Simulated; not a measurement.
# Cost against result

The pair of N₂ (SMILES N#N, atoms 1–2) and OCS (SMILES O=C=S, atoms 3–5), both closed shells, in one local arrangement (a lower one may exist), relaxed at PBE0-D4/def2-TZVP:

```json
{"atom": "N1", "x (Å)": "0.0107", "y (Å)": "0.2113", "z (Å)": "-2.8693"}
{"atom": "N2", "x (Å)": "-0.1710", "y (Å)": "0.2394", "z (Å)": "-1.7956"}
{"atom": "O3", "x (Å)": "-1.0648", "y (Å)": "0.4873", "z (Å)": "1.5521"}
{"atom": "C4", "x (Å)": "-0.0641", "y (Å)": "-0.0831", "z (Å)": "1.5536"}
{"atom": "S5", "x (Å)": "1.2892", "y (Å)": "-0.8548", "z (Å)": "1.5593"}
```

Interaction energies are counterpoise-corrected; the time is that of the whole pair.

Computed with an electronic-structure code (basis: as named in each row); correlated methods freeze the cores. B3LYP uses VWN-RPA correlation. Extrapolation: Hartree–Fock as exp(−7.88 √X), correlation as X^−2.97.

Times are rough, for one single point on 4 threads of a shared host (Arm Neoverse V2).

The estimate by CCSD(T) at an estimated basis limit (MP2 extrapolated from triple and quadruple zeta, plus CCSD(T) − MP2 in triple zeta) is -0.70 kcal/mol.

```csv
method,basis,time (s),interaction energy (kcal/mol),method less estimate
HF,STO-3G,under 1,-0.26,0.44
PBE-D4,STO-3G,under 1,-0.74,-0.04
SPW92,def2-SVP,under 1,-0.88,-0.18
PBE-D4,def2-SVP,under 1,-0.77,-0.07
B3LYP-D4,6-31G,under 1,-0.97,-0.26
PBE0-D4,def2-SVP,under 1,-0.75,-0.05
CCSD(T),def2-SVP,1,-0.21,0.49
PBE-D4,def2-TZVPPD,1,-0.85,-0.15
revPBE-D4,def2-TZVPPD,1,-0.69,0.01
BLYP-D4,def2-TZVPPD,1,-0.58,0.12
PBE0-D4,def2-TZVPPD,2,-0.76,-0.06
wB97M-V,def2-SVP,2,-0.71,-0.01
B3LYP-D4,def2-TZVPPD,2,-0.68,0.02
HSE06-D4,def2-TZVPPD,2,-0.76,-0.06
r2SCAN-D4,def2-TZVPPD,2,-0.58,0.12
B2PLYP,def2-TZVPPD,3,-0.21,0.49
wB97X-V,def2-TZVPPD,4,-0.74,-0.04
B97M-V,def2-TZVPPD,4,-0.67,0.03
wB97M-V,def2-TZVPPD,5,-0.68,0.03
MP2,def2-QZVPPD,7,-0.85,-0.15
CCSD(T),def2-TZVPPD,41,-0.61,0.10
```

The T1 diagnostic stays at or below 0.021.
